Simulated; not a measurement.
Job for the program: R-PBE0/def2-TZVPPD on H2O (SMILES O) with ghost functions, monomers drawn apart or pushed together. Files ending in .json are basis or fitting sets from the Basis Set Exchange.

Input:
```yaml
crystal:
  periodic: [false, false, false]
  atoms:
    - {symbol: O, position_ang: [-0.06068080, 0.52206808, 3.69780554]}
    - {symbol: H, position_ang: [-0.03968345, -0.23191585, 3.08491386]}
    - {symbol: H, position_ang: [-0.17554391, 0.14815654, 4.57600024]}
basis:
  gaussian:
    orbitals: def2-TZVPPD.json
    ghost_atoms:
      - {symbol: C, position_ang: [0.33632771, 0.97399835, 0.62507292]}
      - {symbol: C, position_ang: [0.23130795, -0.51711631, 0.64454143]}
      - {symbol: O, position_ang: [0.06686131, -1.19295885, 1.63322860]}
      - {symbol: H, position_ang: [-0.43970801, 1.37490429, -0.03418083]}
      - {symbol: H, position_ang: [1.29509693, 1.25497780, 0.17841822]}
      - {symbol: H, position_ang: [0.24399524, 1.39928110, 1.62200987]}
      - {symbol: H, position_ang: [0.31497418, -1.01451068, -0.34258958]}
hamiltonian:
  xc: {name: PBE0}
scf: {lower_state_search: off}
```

It printed:

```
WARN dft: RAYON_NUM_THREADS=1 ignored (pool sized by the plan → 1); use --threads N
Functional definition: PBE0
these checks for a lower state are left out or cut short: stability, starts, cluster_reference, orbital_swaps, neighbouring_geometries, increment
integrals: 0.13 GiB planned
1004 factors; their error is unknown
mean field: 1.33 GiB planned
mean field evaluation 1: about -2074.4803 eV, gradient 5.0e1 eV
mean field evaluation 2: about -2067.1303 eV, gradient 8.1e1 eV
mean field evaluation 4: about -2078.4883 eV, gradient 2.7e-1 eV
mean field evaluation 8: about -2078.4910 eV, gradient 2.2e-1 eV
mean field -2078.49100827 eV, -76.3831357023 hartree, gradient 7.5e-6 eV, S^2 0.000000; 0 other end points of the search recorded, 0 dependent functions left out
reference -2078.49103649 eV, -76.3831367393 hartree; 5, 5 occupied and 251, 251 virtual orbitals, 1004 factors
Total energy: -2078.49103649 eV, -76.3831367393 hartree
Checks for a lower state left out: stability, starts, cluster_reference, orbital_swaps, neighbouring_geometries, increment
```

The calculation finished and met its thresholds.

Cost: very roughly 1.2 core-seconds.
